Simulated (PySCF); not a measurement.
The geometry has D12h symmetry (within 0.05 Å) and had no frequency check at the DFT level, so a distortion to lower symmetry isn't ruled out.

Delta-SCF ions had no search for a lower state. Excitations are Tamm–Dancoff values on a coarser integration grid. The basis has no diffuse functions, so Rydberg states are missing or too high.

Cartesian coordinates (Å):
```xyz
24

C     -4.7673     1.3512    -0.0075
C     -4.2901     2.4795    -0.0069
C     -3.4531     3.5538    -0.0057
C     -2.4756     4.2924    -0.0042
C     -1.2136     4.8042    -0.0023
C      0.0022     4.9551    -0.0004
C      1.3511     4.7673     0.0017
C      2.4795     4.2900     0.0035
C      3.5537     3.4530     0.0052
C      4.2923     2.4755     0.0064
C      4.8041     1.2135     0.0073
C      4.9551    -0.0023     0.0077
C      4.7674    -1.3511     0.0075
C      4.2902    -2.4795     0.0068
C      3.4531    -3.5538     0.0056
C      2.4756    -4.2924     0.0042
C      1.2136    -4.8042     0.0023
C     -0.0022    -4.9550     0.0004
C     -1.3511    -4.7672    -0.0017
C     -2.4794    -4.2900    -0.0035
C     -3.5537    -3.4530    -0.0052
C     -4.2923    -2.4755    -0.0064
C     -4.8042    -1.2135    -0.0073
C     -4.9551     0.0023    -0.0077
```
Charge 0, multiplicity 1.

### Question
Give the S1 excitation (TDA), vertical ionisation energy (Delta-SCF), vertical electron affinity (Delta-SCF), HOMO, S1–T1 gap (TDA), LUMO, total energy and T1 excitation (TDA) at the level CAM-B3LYP-D3(BJ)/def2-SVP (PySCF 2.14.0).

### Answer

```json
{
  "S1 excitation (TDA)": "2.08 eV",
  "vertical ionisation energy (Delta-SCF)": "7.89 eV",
  "vertical electron affinity (Delta-SCF)": "2.45 eV",
  "HOMO": "-7.42 eV",
  "S1–T1 gap (TDA)": "0.43 eV",
  "LUMO": "-2.91 eV",
  "total_energy": "-912.6230 Ha",
  "T1 excitation (TDA)": "1.65 eV"
}
```
